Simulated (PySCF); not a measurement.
An unknown gives this computed stick spectrum. Method used: TDDFT CAM-B3LYP/def2-SVPD, vertical, gas phase, core orbitals frozen in the response (PySCF). Geometries: GFN2-xTB, one conformer each.

```tsv
state	λ (nm)	f
S1	251.8	0.0014
S2	170.4	0.074
S3	165.3	0.247
S4	163.0	0.0011
S5	156.9	0.027
S6	155.5	0.106
S7	152.2	0.041
S8	150.1	0.0071
```

Triplets computed (Tamm–Dancoff): 4.12, 4.91, 7.09 eV.

Orbital energies (eV): HOMO-3 -10.62, HOMO-2 -10.15, HOMO-1 -9.52, HOMO -8.63, LUMO 0.90, LUMO+1 1.58, LUMO+2 1.79.

Question: Which candidate is it? All have the formula C5H9N.
A. `C(#N)C(C)(C)C`
B. `C=NC1CCC1`
C. `C#CCN(C)C`
D. `N(=C\C/C=C/C)/[H]`

Answer: B. Its S1, at 4.92 eV, is the lowest among the candidates; the nearest of the others has S1 at 5.22 eV. S1 is HOMO→LUMO (96%). Löwdin shares by element: HOMO nitrogen 57%, carbon 24% or more, hydrogen 6% or more; LUMO carbon 38% or more, nitrogen 34%, hydrogen 17% or more. At the same level the other candidates give, for their lowest levels:
- `[H]/N=C/C/C=C/C`: 237 nm (f 0.007); 189 nm (f 0.225); 174 nm (f 0.047); 172 nm (f 0.019); 165 nm (f 0.001); T1 4.34 eV; HOMO -8.50, LUMO 0.78 eV
- `CC(C)(C)C#N`: 156 nm (f 0.000); 150 nm (f 0.010 summed over 2 states); 139 nm (f 0.127 summed over 2 states); 130 nm (f 0.011 summed over 2 states) [of 8 roots; the last level is left out, as the window may have cut its degenerate partner]; T1 6.59 eV; HOMO -10.69, LUMO 1.04 eV
- `C#CCN(C)C`: 202 nm (f 0.022); 190 nm (f 0.002); 182 nm (f 0.009); 179 nm (f 0.002); 176 nm (f 0.001); T1 5.50 eV; HOMO -7.82, LUMO 1.32 eV

Conformer computed: `[CH2:1]=[N:2][CH:3]1[CH2:4][CH2:5][CH2:6]1`: C1–N2–C3–C4 130°.

Time and hardware: 4 timed runs behind this (TDDFT CAM-B3LYP/def2-SVPD; inputs of 15 atoms) took 32 s to 2.5 min of wall time each, on one thread of Arm Neoverse N1 or Intel Xeon at 2.5 GHz (where recorded). Some hosts were shared with other jobs.
